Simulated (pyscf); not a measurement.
# Hydrogen abstraction from water with Ge–O bond formation: Cl–Ge:–Cl (SMILES [Cl][Ge][Cl]) [singlet] + H• (SMILES [H]) + H₂O (SMILES O) -> HO–Ge•(Cl)–Cl (SMILES [OH][Ge]([Cl])[Cl]) + H₂ (SMILES [H][H])

Gas phase, doublet surface, charge 0. Bonds broken: O5–H6. Bonds formed: Ge2–O5, H4–H6. Single points on ωB97X-D3(BJ)/def2-SVP structures (PySCF, gas phase).

Transition state (Å):

```xyz
7

Cl    -0.0599     1.6012     0.3549
Ge     0.4428     0.0291    -1.1294
Cl     1.5553    -1.3973     0.1465
H     -1.7984    -0.1092     1.2672
O     -1.2943    -0.8436    -0.7237
H     -1.6770    -0.4664     0.3968
H     -1.1594    -1.8038    -0.6150
```

One imaginary mode, 2133i cm⁻¹; descent along it reached the two sides named, in the forms told below.

```json
[
 {"bond": "O5–H6", "change": "breaks", "reactant side (Å)": "0.973", "saddle": "1.243", "product side": "2.521"},
 {"bond": "Ge2–O5", "change": "forms", "reactant side (Å)": "2.263", "saddle": "1.986", "product side": "1.772"},
 {"bond": "H4–H6", "change": "forms", "reactant side (Å)": "2.8", "saddle": "0.949", "product side": "0.761"}
]
```

Electronic energies relative to the separated reactants (kcal/mol):

| level | barrier | reaction energy | reverse barrier |
|---|---|---|---|
| ωB97X-D3(BJ)/def2-TZVP | -1.0 | -44.6 | 43.6 |
| PBE/def2-TZVP | -11.7 | -41.2 | 29.5 |
| r²SCAN/def2-TZVP | -13.2 | -48.2 | 35.0 |
| B3LYP-D3(BJ)/def2-TZVP | -9.3 | -43.0 | 33.7 |
| PBE0-D3(BJ)/def2-TZVP | -6.5 | -42.9 | 36.4 |
| M06-2X/def2-TZVP | -2.5 | -49.9 | 47.4 |
| ωB97M-D3(BJ)/def2-TZVP | -0.2 | -41.7 | 41.4 |
| HF/def2-TZVP | 25.5 | -36.6 | 62.1 |

With ωB97M-D3(BJ)/def2-TZVP energies and thermal terms (ideal gas, 1 atm, RRHO with modes under 100 cm⁻¹ raised to 100, one conformer, R ln 2 for chiral ones without a mode under 150 cm⁻¹), in kcal/mol:

```tsv
T (K)	ΔH‡	ΔG‡	ΔH	ΔG
298	-1.0	15.8	-40.9	-32.0
600	-0.9	32.9	-40.3	-23.1
900	0.0	49.6	-39.6	-14.7
1200	1.0	65.9	-39.0	-6.5
```

On the reactant side the descent ends in a bound adduct (not fully relaxed), 16.2 kcal/mol under the separated species and 15.2 kcal/mol under the saddle at ωB97X-D3(BJ)/def2-TZVP. At ωB97X-D3(BJ)/def2-TZVP, PBE, r²SCAN, B3LYP-D3(BJ), PBE0-D3(BJ), M06-2X, ωB97M-D3(BJ) the saddle lies under the separated reactants, which points to a path from their complex (located at ωB97X-D3(BJ) alone). This is the saddle that the search found; another between the same sides may lie lower. Elements up to Kr have no core potential and no relativistic terms here.
